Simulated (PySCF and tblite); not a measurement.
The numbers below are computed, except where a source is named.
C₅H₈, numbered as in [CH:1]#[C:2][CH2:3][CH2:4][CH3:5].

Level: PBE0-D3(BJ)/pcSseg-1 (IEF-PCM, chloroform)//GFN2-xTB, thermal terms from GFN2-xTB, symmetry numbers and mirror pairs counted. Conformers within 3 kcal/mol (GFN2-xTB free energy) were kept, 10 at most. Couplings: B3LYP/pcSseg-1 with pcJ-1 on H (gas phase; spin-dipole term only for pairs with B, N, F, Si or P). Couplings are for ¹H; a prime marks the second kind of pair between the same two sets of atoms. Programs: PySCF with density fitting and tblite.

Torsions listed: C2–C3–C4–C5. Of a mirror pair one member is shown.

```json
{"conformer": "1", "shape": "-65°", "weight %": "65.3"}
{"conformer": "2", "shape": "180°", "weight %": "34.7"}
```

(1) Give the couplings in each conformer and the averages at 298.15 K (pairs that fast motion interchanges averaged).

## Answers

(1) 
```tsv
coupling	pairs	1	2	average (Hz)
⁴J(H1,H3)	2	-4.0	-4.0	-4.0
²J(H3,H3)	1	-17.1	-16.8	-17.0
³J(H3,H4)	2	3.0	14.0	6.8
³J(H3,H4′)	2	9.6	4.3	7.8
²J(H4,H4)	1	-13.2	-13.6	-13.3
³J(H4,H5)	6	7.6	7.6	7.6
²J(H5,H5)	3	-13.7	-13.6	-13.7
```

The calculation behind this (13 atoms in its input) needed 41 s (wall time) on one thread of Arm Neoverse V2. The host was shared, so the time is rough.
